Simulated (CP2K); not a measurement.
**CH2ClF (chlorofluoromethane) at GFN1-xTB**

What is the vertical ionisation energy of CH2ClF (chlorofluoromethane) at GFN1-xTB? 

The results are computed with CP2K 2026.2.

### 1 Starting point

CH2ClF has 5 atoms, charge 0, and is taken as a singlet. SMILES: `FCCl`. Geometry: relaxed at PBE0-D4/def2-TZVP.

Bond lengths: F1–C2 1.355 Å, C2–Cl3 1.766 Å, C2–H4 1.089 Å, C2–H5 1.089 Å. Angles: F1–C2–Cl3 110.5°, F1–C2–H4 109.3°, F1–C2–H5 109.3°, Cl3–C2–H4 107.8°, Cl3–C2–H5 107.8°, H4–C2–H5 112.3°.

### 2 The energy at GFN1-xTB

Contents of mol.inp:

```
&global
 project_name mol
 run_type ENERGY
 print_level MEDIUM
&end
&force_eval
 method Quickstep
 &dft
  &qs
   method XTB
   eps_default 1.0E-10
   &xtb
    gfn_type 1
    check_atomic_charges F
   &end
  &end
  &poisson
   periodic NONE
   poisson_solver ANALYTIC
  &end
  &scf
   scf_guess ATOMIC
   eps_scf 1.0E-07
   max_scf 50
   &ot
    minimizer DIIS
    preconditioner FULL_SINGLE_INVERSE
   &end
   &outer_scf
    eps_scf 1.0E-07
    max_scf 10
   &end
  &end
  &print
   &moments
    periodic F
    reference COM
    max_moment 1
   &end
   &mo_cubes
    nlumo 3
    nhomo -1
    write_cube F
   &end
   &hirshfeld OFF
   &end
  &end
 &end
 &subsys
  &cell
   abc 11.8 12.1 11.8
   periodic NONE
  &end
  &coord
   SCALED T
   F    0.42361949   0.56067190   0.57476949
   C    0.51294237   0.52172975   0.51473305
   Cl   0.47001610   0.41245620   0.42523051
   H    0.57638051   0.48933967   0.57299661
   H    0.54634576   0.58754380   0.46133051
  &end
 &end
&end
```

Launch:

```sh
$ OMP_NUM_THREADS=1 cp2k.psmp -i mol.inp > mol.out 2>&1
```

Log:

```text
CP2K| version string:                                       CP2K version 2026.2
[...]
 GLOBAL| Method name                                                        CP2K
[...]
 GLOBAL| Run type                                                         ENERGY
[...]
                             - Atoms:                                          5
[...]
                             - Spherical basis functions:                     21
[...]
 Number of electrons:                                                         20
[...]
     1 OT DIIS     0.80E-01    0.0     0.10177688       -12.5122870949 -1.25E+01
[...]
    13 OT DIIS     0.80E-01    0.0     0.00000009       -12.5784340693 -2.16E-12
  *** SCF run converged in    13 steps ***
[...]
 TB_DIPOLE| Moment [Debye]          1.84913215       0.28406947      -0.24119186
 TB_DIPOLE| Derivative [a.u.]       0.00000000       0.00000000       0.00000000
[...]
 ENERGY| Total FORCE_EVAL ( QS ) energy [hartree]            -12.578434069290074
[...]
```

Run time: 0.36 s. Hardware: 1 thread of Arm Neoverse V2, shared host.

### 3 The doublet cation at the same level

Contents of molecule.inp:

```
&GLOBAL
 PROJECT_NAME molecule
 RUN_TYPE ENERGY
 PRINT_LEVEL MEDIUM
&END
&FORCE_EVAL
 METHOD Quickstep
 &DFT
  CHARGE 1
  MULTIPLICITY 2
  UKS T
  &QS
   METHOD XTB
   EPS_DEFAULT 1.0E-10
   &XTB
    GFN_TYPE 1
    CHECK_ATOMIC_CHARGES F
   &END
  &END
  &POISSON
   PERIODIC NONE
   POISSON_SOLVER ANALYTIC
  &END
  &SCF
   SCF_GUESS ATOMIC
   EPS_SCF 1.0E-07
   MAX_SCF 50
   &OT
    MINIMIZER DIIS
    PRECONDITIONER FULL_SINGLE_INVERSE
   &END
   &OUTER_SCF
    EPS_SCF 1.0E-07
    MAX_SCF 10
   &END
  &END
  &PRINT
   &MOMENTS
    PERIODIC F
    REFERENCE COM
    MAX_MOMENT 1
   &END
   &MO_CUBES
    NLUMO 3
    NHOMO -1
    WRITE_CUBE F
   &END
   &HIRSHFELD OFF
   &END
  &END
 &END
 &SUBSYS
  &CELL
   ABC 11.8 12.1 11.8
   PERIODIC NONE
  &END
  &COORD
   SCALED T
   F    0.42361949   0.56067190   0.57476949
   C    0.51294237   0.52172975   0.51473305
   Cl   0.47001610   0.41245620   0.42523051
   H    0.57638051   0.48933967   0.57299661
   H    0.54634576   0.58754380   0.46133051
  &END
 &END
&END
```

Launch:

```sh
$ OMP_NUM_THREADS=1 cp2k.psmp -i molecule.inp > molecule.out 2>&1
```

Log:

```text
CP2K| version string:                                       CP2K version 2026.2
[...]
 GLOBAL| Method name                                                        CP2K
[...]
 GLOBAL| Run type                                                         ENERGY
[...]
                             - Atoms:                                          5
[...]
                             - Spherical basis functions:                     21
[...]
 Number of electrons:                                                         10
[...]
     1 OT DIIS     0.80E-01    0.0     0.07468446       -11.8783133075 -1.19E+01
[...]
    18 OT DIIS     0.80E-01    0.0     0.00000009       -11.9819297485 -1.62E-12
  *** SCF run converged in    18 steps ***
[...]
 TB_DIPOLE| Moment [Debye]          3.02685895      -0.62073050      -1.37391150
 TB_DIPOLE| Derivative [a.u.]       0.00000000       0.00000000       0.00000000
[...]
 ENERGY| Total FORCE_EVAL ( QS ) energy [hartree]            -11.981929748525145
[...]
```

Wall time 0.46 s (1 thread of Arm Neoverse V2, shared host).

### 4 Summary of results

At GFN1-xTB:

```
                                                 quantity         value
                             singlet CH2ClF: total energy  -12.57843 Eh
singlet CH2ClF: dipole moment (from atomic charges alone)        1.89 D
                              singlet CH2ClF: HOMO energy     -12.68 eV
                        singlet CH2ClF: dispersion energy  -2.34 kJ/mol
                             doublet cation: total energy  -11.98193 Eh
       doublet cation: HOMO energy (highest over α and β)     -19.97 eV
                        doublet cation: dispersion energy  -2.34 kJ/mol
       vertical ionisation energy (to the doublet cation)     16.232 eV
```

In words: Removing an electron at fixed nuclei costs 16.23 eV (1566 kJ/mol). xTB total energies overstate such differences by several eV unless an empirical shift is taken off; none is applied here. The dipole (singlet CH2ClF) comes from point charges on the atoms alone, without atomic dipoles, so it is partial.
